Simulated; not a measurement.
Results of r²SCAN-D4 (plane waves, PAW) for antifluorite Na2Se.

Run with plane-wave cutoff 560 eV, 8×8×8 k mesh, Fermi–Dirac smearing 0.01 eV, scalar-relativistic PAW data made under PBE.

Cell (relaxed at this level):

```xyz
3
Lattice="0.0000 3.3822 3.3822 3.3822 0.0000 3.3822 3.3822 3.3822 0.0000" Properties=species:S:1:pos:R:3 pbc="T T T"
Na     1.6911     1.6911     1.6911
Na     5.0733     5.0733     5.0733
Se     0.0000     0.0000     0.0000
```

Task: Predict the bulk modulus, band gap and pressure derivative B′ of the bulk modulus.

Result: 
- bulk modulus: 26.8 GPa
- band gap: 2.69 eV (direct)
- pressure derivative B′ of the bulk modulus: 4.3

Spin–orbit coupling is not included.

The computed numbers hold no vibrational or temperature effects.
